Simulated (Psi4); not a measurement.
**UB2PLYP/cc-pVDZ (density fitting, density fitting for correlation, sweep point 1) run of CH2BF (SMILES B[C]F)**

What is the vertical ionisation energy of CH2BF at UB2PLYP/cc-pVDZ (density fitting, density fitting for correlation, sweep point 1)? 

The calculation is run with Psi4 1.11.

## 1. The molecule

CH2BF has 5 atoms, charge 0, and is taken as a triplet. SMILES: `B[C]F`. The coordinates come from a GFN2-xTB relaxation.

Bond lengths: B1–C2 1.475 Å, C2–F3 1.312 Å, B1–H4 1.167 Å, B1–H5 1.176 Å. Angles: B1–C2–F3 134.8°, C2–B1–H4 120.2°, C2–B1–H5 118.7°, H4–B1–H5 121.1°.

## 2. A single-point energy at UB2PLYP/cc-pVDZ (density fitting, density fitting for correlation, sweep point 1)

File input.in:

```
memory 1600 MB

molecule molecule1 {
  0 3
  B     -0.505570    -0.250120    -0.120900
  C      0.899880     0.179790    -0.245440
  F      1.716060     0.896670     0.490070
  H     -0.994750    -0.904870    -0.953460
  H     -1.115610     0.078530     0.829720
  symmetry c1
}

set reference uks
set puream true
set scf_type df
set dft_radial_points 99
set dft_spherical_points 590
set num_frozen_docc 0
set maxiter 150

e_tot, wfn = energy('b2plyp/cc-pVDZ', return_wfn=True)
print_variables()
```

Started as:

```bash
$ psi4 input.in input.out -n 1
```

input.out:

```text
[...]
  Running in c1 symmetry.
[...]
  Nuclear repulsion =   52.288590755572180
[...]
  Multiplicity = 3
[...]
  Nalpha       = 12
  Nbeta        = 10
[...]
    Number of basis functions: 52
[...]
   @DF-UKS iter   1:  -163.52971810264174   -6.59035e-01   5.20764e-03 DIIS/ADIIS
[...]
   @DF-UKS iter  10:  -163.59306120769821   -4.77189e-09   2.41374e-07 DIIS
[...]
   @S^2 Observed:                2.006243384E+00
[...]
    Orbital Energies [Eh]
    ---------------------
    Alpha Occupied:
       1A    -25.434335     2A    -10.745351     3A     -7.126990
       4A     -1.452348     5A     -0.821998     6A     -0.670187
       7A     -0.614128     8A     -0.609319     9A     -0.508893
      10A     -0.439073    11A     -0.326909    12A     -0.326564
    Alpha Virtual:
      13A      0.038707    14A      0.160827    15A      0.176835
      16A      0.196483    17A      0.303772    18A      0.329415
      19A      0.366539    20A      0.376287    21A      0.520615
      22A      0.572538    23A      0.573173    24A      0.616208
      25A      0.704990    26A      0.709544    27A      0.763294
[...]
  @DF-UKS Final Energy:  -163.59306120769821
   => Energetics <=
    Nuclear Repulsion Energy =             52.2885907555721801
    One-Electron Energy =                -327.4805234768931541
    Two-Electron Energy =                 121.4719567607604205
    DFT Exchange-Correlation Energy =      -9.8730852471376362
    Empirical Dispersion Energy =           0.0000000000000000
    VV10 Nonlocal Energy =                  0.0000000000000000
    Total Energy =                       -163.5930612076982129
[...]
 Multipole Moments:
 ------------------------------------------------------------------------------------
     Multipole            Electronic (a.u.)      Nuclear  (a.u.)        Total (a.u.)
 ------------------------------------------------------------------------------------
 L = 1.  Multiply by 2.5417464519 to convert [e a0] to [Debye]
 Dipole X            :          3.0456654           -3.0972092           -0.0515438
 Dipole Y            :          1.3289682           -1.3741937           -0.0452254
 Dipole Z            :          0.4138684           -0.4605538           -0.0466854
 Magnitude           :                                                    0.0829556
[...]
```

Run time: 11 s. Hardware: 1 thread of Intel Xeon Platinum 8259CL at 2.50GHz (Skylake/Cascade Lake), shared host; peak memory 0.61 GiB.

## 3. The doublet cation, same level

File job.inp:

```
memory 1600 mb

molecule {
  1 2
  B     -0.505570    -0.250120    -0.120900
  C      0.899880     0.179790    -0.245440
  F      1.716060     0.896670     0.490070
  H     -0.994750    -0.904870    -0.953460
  H     -1.115610     0.078530     0.829720
  units angstrom
  symmetry c1
}

set reference uks
set puream true
set scf_type df
set dft_radial_points 99
set dft_spherical_points 590
set num_frozen_docc 0
set maxiter 150

energy('b2plyp/cc-pVDZ')
print_variables()
```

Started as:

```bash
$ psi4 job.inp job.out -n 1
```

job.out:

```text
[...]
  Running in c1 symmetry.
[...]
  Nuclear repulsion =   52.288590755572180
[...]
  Multiplicity = 2
[...]
  Nalpha       = 11
  Nbeta        = 10
[...]
    Number of basis functions: 52
[...]
   @DF-UKS iter   1:  -163.09864650006571   -2.27963e-01   7.34179e-03 ADIIS/DIIS
[...]
   @DF-UKS iter  24:  -163.21899257741853   -2.25682e-07   9.31990e-07 DIIS
[...]
   @S^2 Observed:                7.640979703E-01
[...]
    Orbital Energies [Eh]
    ---------------------
    Alpha Occupied:
       1A    -25.777868     2A    -11.148282     3A     -7.435643
       4A     -1.772584     5A     -1.134504     6A     -0.975245
       7A     -0.934968     8A     -0.900609     9A     -0.773295
      10A     -0.699294    11A     -0.660592
    Alpha Virtual:
      12A     -0.417895    13A     -0.226715    14A     -0.117647
      15A     -0.049892    16A     -0.017250    17A      0.071920
      18A      0.092985    19A      0.127571    20A      0.141561
      21A      0.244653    22A      0.280389    23A      0.282835
      24A      0.355990    25A      0.435615    26A      0.471655
[...]
  @DF-UKS Final Energy:  -163.21899257741853
   => Energetics <=
    Nuclear Repulsion Energy =             52.2885907555721801
    One-Electron Energy =                -320.4417226887605921
    Two-Electron Energy =                 114.6106099369912243
    DFT Exchange-Correlation Energy =      -9.6764705812213094
    Empirical Dispersion Energy =           0.0000000000000000
    VV10 Nonlocal Energy =                  0.0000000000000000
    Total Energy =                       -163.2189925774185042
[...]
 Multipole Moments:
 ------------------------------------------------------------------------------------
     Multipole            Electronic (a.u.)      Nuclear  (a.u.)        Total (a.u.)
 ------------------------------------------------------------------------------------
 L = 1.  Multiply by 2.5417464519 to convert [e a0] to [Debye]
 Dipole X            :          2.2920684           -3.0972092           -0.8051407
 Dipole Y            :          0.8199583           -1.3741937           -0.5542353
 Dipole Z            :         -0.0319236           -0.4605538           -0.4924774
 Magnitude           :                                                    1.0945147
[...]
```

Run time: 22 s. Hardware: 1 thread of Intel Xeon Platinum 8259CL at 2.50GHz (Skylake/Cascade Lake), shared host; peak memory 0.61 GiB.

## 4. What came out

At UB2PLYP/cc-pVDZ (density fitting, density fitting for correlation, sweep point 1):

| quantity | value |
| --- | --- |
| triplet CH2BF: total energy | -163.71194 Eh |
| triplet CH2BF: HOMO energy (SCF part's orbitals) (highest over α and β) | -8.89 eV |
| triplet CH2BF: LUMO energy (SCF part's orbitals) (lowest over α and β) | -1.88 eV |
| triplet CH2BF: ⟨S²⟩ | 2.006 |
| doublet cation: total energy | -163.34406 Eh |
| doublet cation: HOMO energy (SCF part's orbitals) (highest over α and β) | -17.98 eV |
| doublet cation: LUMO energy (SCF part's orbitals) (lowest over α and β) | -11.37 eV |
| doublet cation: ⟨S²⟩ | 0.764 |
| vertical ionisation energy (to the doublet cation) | 10.011 eV |

What this shows: The vertical ionisation energy comes to 10.01 eV (966 kJ/mol).
